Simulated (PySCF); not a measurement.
# How long do these jobs take?

Single jobs in PySCF with density fitting, those on clusters of several parts including the runs of the parts alone, on shared hosts, each launched as `OMP_NUM_THREADS=1 python cluster_run.py task.json out`; times are rough.

```csv
system (of a reaction: its main species),parts or species,job,basis functions,threads × CPU,wall time,peak memory (GiB)
CH8NSi2,1,"EPR g and hyperfine tensors, B3LYP/IGLO-III on C N Si, pcH-1 on H",238,1 × AMD EPYC 7R43 64-Core,26 s,0.83
C4H12Ge,1,"core levels, SCAN, 1 core hole",174,1 × AMD EPYC 7R43 64-Core,12 s,0.52
B2H5O6(-),1,"NMR shieldings, PBE0/aug-pcSseg-1, charges and field gradients, grids of densities and orbitals",253,1 × AMD EPYC 7R43 64-Core,42 s,0.93
methanol and 2 × hydrogen fluoride,3,"excited states, CAM-B3LYP/def2-SVPD, 6 singlets, 2 triplets, polarisability",137,1 × AMD EPYC 7R43 64-Core,17 s,0.61
C2H9GeOSi,1,"EPR g and hyperfine tensors, BHandHLYP/IGLO-III on C O Si, def2-TZVP-core on Ge, pcH-1 on H",322,1 × AMD EPYC 7R43 64-Core,2.6 min,0.98
```

| system (of a reaction: its main species) | parts or species | job | basis functions | threads × CPU |
| --- | --- | --- | --- | --- |
| hydrogen bromide and hydrogen cyanide | 2 | vibrations by differences of gradients, PBE0-D3(BJ)/def2-TZVPD | 149 | 1 × AMD EPYC 7R43 64-Core |
| Ga3PH6(-) | 1 | EPR g and hyperfine tensors, BHandHLYP/IGLO-III on P, def2-TZVP-core on Ga, pcH-1 on H | 353 | 1 × AMD EPYC 7R43 64-Core |
| SiGe2H7OF | 1 | core levels, SCAN, 3 core holes | 177 | 1 × AMD EPYC 7R43 64-Core |

Estimate wall time and peak memory of the jobs in the second table.

hydrogen bromide and hydrogen cyanide, vibrations by differences of gradients: 3 min, 0.58 GiB; Ga3PH6(-), EPR g and hyperfine tensors: 7.5 min, 1.6 GiB; SiGe2H7OF, core levels: 19 s, 0.59 GiB.
